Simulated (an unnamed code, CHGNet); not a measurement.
**Volume per atom of tetragonal perovskite BaTiO3 (room-temperature form, which distorts further on cooling) at several levels of theory**

No measured value is used here.

```
level (code)            value (Å³/atom)
----------------------  ---------------
CHGNet-r²SCAN                     13.15
LDA (unnamed code)                      12.26
BLYP (unnamed code)                     14.41
PBE (unnamed code)                          ?
revPBE (unnamed code)                   13.86
RPBE (unnamed code)                         ?
PBE-D3(BJ) (unnamed code)               12.93
PBEsol-D3(BJ) (unnamed code)            12.33
r²SCAN-D4 (unnamed code)                    ?
r²SCAN+rVV10 (unnamed code)             12.80
HSE06 (unnamed code)                    12.91
```

Problem. Complete the blanks.

Solution. 
- PBE (unnamed code), value (Å³/atom): 13.35
- RPBE (unnamed code), value (Å³/atom): 14.13
- r²SCAN-D4 (unnamed code), value (Å³/atom): 12.87

CHGNet-r²SCAN, LDA, BLYP, PBE, revPBE, RPBE, PBE-D3(BJ), PBEsol-D3(BJ), r²SCAN-D4, r²SCAN+rVV10, HSE06: the relaxation could not lower the start's symmetry, so the cell can be a saddle point above a distorted one. BLYP, RPBE and revPBE stretch the cell strongly along the polar axis (BLYP: a = 3.97 Å, c = 4.57 Å; RPBE: 3.99 and 4.44 Å; revPBE: 3.99 and 4.35 Å), the known excessive tetragonality of many GGAs in ferroelectric perovskites, and this swells their volumes. Cutoffs and k meshes differ between the levels. The unnamed code's density-functional and Hartree–Fock values are scalar-relativistic unless marked +SOC, with PAW data made under PBE.

Machine-learned potentials (CHGNet-r²SCAN) are trained on DFT data: a solid inside that data is no test of them.
